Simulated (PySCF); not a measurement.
# How the method moves the HOMO and LUMO of `Cn1cccc1`

Compound: C5H7N.
Z-matrix (Å and degrees, PBE0-D3(BJ)/def2-SVP geometry), rows numbered from 1:
```
C 
N   1  1.4387
C   2  1.3685  1  125.29
C   3  1.3793  2  108.38  1  -175.68
C   4  1.4205  3  107.08  2     0.27
C   2  1.3685  1  125.43  3  -174.45
H   1  1.0984  2  109.71  3  -156.68
H   1  1.1027  2  111.91  3    82.87
H   1  1.0992  2  110.04  3   -37.91
H   3  1.0884  2  120.76  1     4.57
H   4  1.0883  3  125.88  2  -179.01
H   5  1.0883  4  127.09  3  -179.32
H   6  1.0884  2  120.75  1    -4.55
```

Basis pcSseg-1 throughout (PySCF), one geometry. Geometry: PBE0-D3(BJ)/def2-SVP; no solvent, vibrations or thermal averaging.

Question: How do the orbital energies, the gap and the dipole change with the method?

Answer: 
```csv
method,kind,HOMO (eV),LUMO (eV),gap (eV),μ (D),SCF cycles
BLYP,GGA,-4.82,0.14,4.96,2.21,15
OPBE,GGA,-4.96,0.13,5.09,2.25,14
PBE,GGA,-5.00,0.02,5.02,2.25,15
BP86,GGA,-5.10,-0.06,5.03,2.26,14
LDA,LDA,-5.19,-0.18,5.01,2.30,15
HF,Hartree–Fock,-8.00,4.20,12.20,2.26,11
```

The HOMO spans 3.18 eV, from BLYP down to HF, and the gap runs from 4.96 eV (BLYP) to 12.20 eV (HF). The dipole ranges from 2.21 D (BLYP) to 2.30 D (LDA). This basis has no diffuse functions.

Wall-clock times with 13 atoms in the input: HF/pcSseg-1 NMR shielding, 4.5 s; LDA/pcSseg-1 NMR shielding, 14 s; BP86/pcSseg-1 NMR shielding, 16 s; OPBE/pcSseg-1 NMR shielding, 16 s; PBE/pcSseg-1 NMR shielding, 16 s; BLYP/pcSseg-1 NMR shielding, 16 s. They ran on one thread of Arm Neoverse V1. The times give a sense of scale, and aren't a controlled comparison. The hosts were shared with other jobs.
